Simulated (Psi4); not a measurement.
# HF/cc-pVDZ run of C3H6F2 (1,3-difluoropropane)

What is the vertical singlet–triplet gap of C3H6F2 (1,3-difluoropropane) at HF/cc-pVDZ? Input form: a QCSchema input.

Program for the calculation: Psi4 1.11.

1 further run of the same task is left out (set aside as unsound or not needed).

### 1 Starting point

C3H6F2: 11 atoms, total charge 0, spin state singlet. As SMILES, `FCCCF`. The shape is that of a PBE0-D4/def2-TZVP optimisation. This is one conformer, not always the lowest.

Bond lengths: F1–C2 1.383 Å, C2–C3 1.509 Å, C3–C4 1.507 Å, C4–F5 1.386 Å, C2–H6 1.096 Å, C2–H7 1.093 Å, C3–H8 1.093 Å, C3–H9 1.095 Å, C4–H10 1.095 Å, C4–H11 1.093 Å. Some angles: F1–C2–C3 109.8°, C2–C3–C4 112.4°, C3–C4–F5 110.3°, F1–C2–H6 107.7°, F1–C2–H7 107.9°, C3–C2–H6 111.1°, C3–C2–H7 111.3°, C2–C3–H8 109.6°, C2–C3–H9 109.3°, C4–C3–H8 109.6°.

### 2 The energy at HF/cc-pVDZ

Input file c3h6f2.json:

```json
{
  "schema_name": "qcschema_input",
  "schema_version": 1,
  "molecule": {
    "schema_name": "qcschema_molecule",
    "schema_version": 2,
    "symbols": ["F", "C", "C", "C", "F", "H", "H", "H", "H", "H", "H"],
    "geometry": [-3.712178, 2.70741062, -0.20238967, -1.3517211, 1.89104893, 0.56805167, -0.7086473, -0.56465017, -0.73283579, 1.82831003, -1.58396844, 0.0655735, 3.73334293, 0.07596699, -0.62587729, -1.4069011, 1.65407728, 2.6240737, 0.01511781, 3.36711401, 0.10223418, -0.73359168, -0.29158474, -2.78092096, -2.1506973, -1.97703147, -0.27797871, 1.93923695, -1.82944386, 2.11800504, 2.21740463, -3.39772757, -0.84262888],
    "molecular_charge": 0,
    "molecular_multiplicity": 1,
    "fix_symmetry": "c1",
    "fix_com": true,
    "fix_orientation": true
  },
  "driver": "energy",
  "model": {
    "method": "scf",
    "basis": "cc-pVDZ"
  },
  "keywords": {
    "puream": true,
    "e_convergence": 1e-09,
    "d_convergence": 1e-08,
    "scf_type": "pk",
    "scf_properties": ["DIPOLE", "MAYER_INDICES", "WIBERG_LOWDIN_INDICES"]
  }
}
```

Command:

```bash
$ psi4 --qcschema c3h6f2.json -n 1 --memory 1600MB
```

stdout:

```text
[...]
  Running in c1 symmetry.
[...]
  Nuclear repulsion =  184.503528997433932
[...]
  Multiplicity = 1
[...]
  Nalpha       = 21
  Nbeta        = 21
[...]
    Number of basis functions: 100
[...]
   @RHF iter   1:  -315.89773939493546   -6.70384e-01   3.80495e-03 DIIS/ADIIS
[...]
   @RHF iter  11:  -315.98128256890084   -5.00222e-12   8.61633e-09 DIIS
[...]
    Orbital Energies [Eh]
    ---------------------
    Doubly Occupied:
       1A    -26.281309     2A    -26.273654     3A    -11.322773
       4A    -11.313773     5A    -11.245410     6A     -1.593638
       7A     -1.586244     8A     -1.084402     9A     -0.944867
      10A     -0.841753    11A     -0.719154    12A     -0.714249
      13A     -0.695829    14A     -0.684910    15A     -0.652822
      16A     -0.637559    17A     -0.582150    18A     -0.545953
      19A     -0.514571    20A     -0.498253    21A     -0.490013
[...]
  @RHF Final Energy:  -315.98128256890084
   => Energetics <=
    Nuclear Repulsion Energy =            184.5035289974339321
    One-Electron Energy =                -802.5230510420032033
    Two-Electron Energy =                 302.0382394756684334
    Total Energy =                       -315.9812825689008378
[...]
 Multipole Moments:
 ------------------------------------------------------------------------------------
     Multipole            Electronic (a.u.)      Nuclear  (a.u.)        Total (a.u.)
 ------------------------------------------------------------------------------------
 L = 1.  Multiply by 2.5417464519 to convert [e a0] to [Debye]
 Dipole X            :          1.4317382           -1.3212965            0.1104417
 Dipole Y            :        -21.8050297           21.0303841           -0.7746456
 Dipole Z            :          7.4735609           -7.1068820            0.3666789
 Magnitude           :                                                    0.8641334
[...]
```

The result, in JSON:

```text
{
 "driver": "energy",
 "model": {
  "method": "scf",
  "basis": "cc-pVDZ"
 },
 "success": true,
 "return_result": -315.98128256890084,
 "properties": {
  "calcinfo_nbasis": 100,
  "calcinfo_nmo": 100,
  "calcinfo_nalpha": 21,
  "calcinfo_nbeta": 21,
  "calcinfo_natom": 11,
  "nuclear_repulsion_energy": 184.50352899743393,
  "return_energy": -315.98128256890084,
  "scf_one_electron_energy": -802.5230510420032,
  "scf_two_electron_energy": 302.03823947566843,
  "scf_dipole_moment": [0.11044165644674764, -0.7746456385732863, 0.3666788696684886],
  "scf_total_energy": -315.98128256890084,
  "scf_iterations": 11
 }
}
```

Run time: 3.9 s. Hardware: 1 thread of Intel Xeon 6975P-C (Granite Rapids), shared host; peak memory 0.39 GiB.

### 3 The triplet: energy and forces at UHF/cc-pVDZ

Input file job.json:

```json
{
  "schema_name": "qcschema_input",
  "schema_version": 1,
  "molecule": {
    "schema_name": "qcschema_molecule",
    "schema_version": 2,
    "symbols": ["F", "C", "C", "C", "F", "H", "H", "H", "H", "H", "H"],
    "geometry": [-3.712178, 2.70741062, -0.20238967, -1.3517211, 1.89104893, 0.56805167, -0.7086473, -0.56465017, -0.73283579, 1.82831003, -1.58396844, 0.0655735, 3.73334293, 0.07596699, -0.62587729, -1.4069011, 1.65407728, 2.6240737, 0.01511781, 3.36711401, 0.10223418, -0.73359168, -0.29158474, -2.78092096, -2.1506973, -1.97703147, -0.27797871, 1.93923695, -1.82944386, 2.11800504, 2.21740463, -3.39772757, -0.84262888],
    "molecular_charge": 0,
    "molecular_multiplicity": 3,
    "fix_symmetry": "c1",
    "fix_com": true,
    "fix_orientation": true
  },
  "driver": "gradient",
  "model": {
    "method": "hf",
    "basis": "cc-pVDZ"
  },
  "keywords": {
    "reference": "uhf",
    "puream": true,
    "e_convergence": 1e-09,
    "d_convergence": 1e-08,
    "scf_type": "pk",
    "maxiter": 200,
    "scf_properties": ["QUADRUPOLE", "WIBERG_LOWDIN_INDICES", "LOWDIN_CHARGES"]
  }
}
```

Command:

```bash
$ psi4 --qcschema job.json -n 1 --memory 1600MB
```

stdout, cut to the lines that bear on the results:

```text
[...]
  Running in c1 symmetry.
[...]
  Nuclear repulsion =  184.503528997433932
[...]
  Multiplicity = 3
[...]
  Nalpha       = 22
  Nbeta        = 20
[...]
    Number of basis functions: 100
[...]
   @UHF iter   1:  -315.42358996382853   -1.96234e-01   3.86193e-03 ADIIS/DIIS
[...]
   @UHF iter  63:  -315.57139354726496    2.95017e-11   9.76697e-09 DIIS
[...]
   @S^2 Observed:                2.026047392E+00
[...]
    Orbital Energies [Eh]
    ---------------------
    Alpha Occupied:
       1A    -26.447357     2A    -26.278724     3A    -11.366601
       4A    -11.322559     5A    -11.312092     6A     -1.760892
       7A     -1.591072     8A     -1.152737     9A     -1.005707
      10A     -0.902304    11A     -0.845641    12A     -0.818860
      13A     -0.793340    14A     -0.711575    15A     -0.698860
      16A     -0.675101    17A     -0.639593    18A     -0.613358
      19A     -0.550239    20A     -0.540446    21A     -0.514734
      22A     -0.050566
    Alpha Virtual:
      23A      0.173663    24A      0.188298    25A      0.201640
[...]
  @UHF Final Energy:  -315.57139354726496
   => Energetics <=
    Nuclear Repulsion Energy =            184.5035289974339321
    One-Electron Energy =                -800.4051025747048698
    Two-Electron Energy =                 300.3301800300059767
    Total Energy =                       -315.5713935472649609
  UHF NO Occupations:
  HONO-2 :   20  A 1.9926257
  HONO-1 :   21  A 1.0000000
[...]
 Multipole Moments:
[...]
  -Total Gradient:
     Atom            X                  Y                   Z
    ------   -----------------  -----------------  -----------------
       1        0.056231723088    -0.004580578785     0.041382830236
       2       -0.058636407444    -0.093645278638    -0.059418677643
       3       -0.007895164421     0.064998106697     0.036848118541
       4       -0.022031859534    -0.021826108354    -0.020059163519
       5        0.007701001553     0.010285558565    -0.000530147848
       6       -0.003520451517     0.033580931558    -0.015098392383
       7        0.004432904737     0.007051568656     0.011932220321
       8        0.001104758585    -0.011586942299    -0.000941358511
       9        0.010087686429     0.012844910069    -0.011880097651
      10        0.006053198218    -0.003350967720     0.005207824182
      11        0.006472610309     0.006228800251     0.012556844276
[...]
```

Run time: 12 s. Hardware: 1 thread of Intel Xeon 6975P-C (Granite Rapids), shared host; peak memory 0.39 GiB.

### 4 What came out

Level: HF/cc-pVDZ.

| quantity | value |
| --- | --- |
| singlet: total energy | -315.98128 Eh |
| singlet: dipole moment | 2.20 D |
| singlet: HOMO energy | -13.33 eV |
| singlet: LUMO energy | 4.78 eV |
| singlet: HOMO–LUMO gap | 18.12 eV |
| triplet: total energy | -315.57139 Eh |
| triplet: dipole moment | 2.26 D |
| triplet: HOMO energy (highest over α and β) | -1.38 eV |
| triplet: ⟨S²⟩ | 2.026 |
| triplet: largest force on an atom | 6.451 eV/Å |
| vertical energy of the triplet above the singlet | 11.154 eV |

What this shows: At this shape the triplet lies 11.15 eV (1076 kJ/mol) above the singlet.
